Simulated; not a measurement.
**Smallest direct gap on the k points sampled of litharge SnO at several levels of theory**

No measured value is used here.

```
level (code)                   value (eV)  cell (Å³/atom)
-----------------------------  ----------  --------------
LDA+SOC                     1.99           17.46
PBE+SOC                     1.99           17.46
PBEsol+SOC                  1.93           17.46
r²SCAN+SOC                   [?]           17.46
B3LYP (VWN-RPA form)         [?]           17.46
CAM-B3LYP                    [?]           17.46
HISS                         [?]           17.46
HSE06+SOC                   2.68           17.46
LC-ωPBE                     6.94           17.46
r²SCAN0                     3.61           17.46
Hartree–Fock                9.69           26.87
G0W0@HSE06                  3.23           17.46
```

Q: Complete the blanks.

A: 
- r²SCAN+SOC, value (eV): 2.32
- B3LYP (VWN-RPA form), value (eV): 3.33
- CAM-B3LYP, value (eV): 5.43
- HISS, value (eV): 3.03

At these levels the smallest gap is indirect and lower: LDA+SOC 0.13, PBE+SOC 0.05, PBEsol+SOC 0.03, r²SCAN+SOC 0.18, B3LYP (VWN-RPA form) 1.12, CAM-B3LYP 2.96, HISS 0.58, HSE06+SOC 0.41, LC-ωPBE 4.20, r²SCAN0 1.18, Hartree–Fock 9.33, G0W0@HSE06 0.91 eV. Computed values are for a static lattice. Spin–orbit coupling is included only where a level's name says +SOC; with heavier elements it mostly lowers gaps and can invert bands.  Hartree–Fock: without a dispersion term the layers drift apart (c is 7.59 Å, against 4.84 Å in the measured cell), so its gaps are those of nearly separate layers and can't be compared directly with the other rows. G0W0@HSE06: filled d or f shells below the valence bands can shift G0W0 gaps through exchange with them, which wasn't tested here. G0W0@HSE06: GW on a hybrid start was not checked against another program. Values are at the measured cell; Hartree–Fock at the level's own equilibrium cell. Cutoffs and k meshes differ between the levels. The program's density-functional and Hartree–Fock values are scalar-relativistic unless marked +SOC, with PAW data made under PBE.
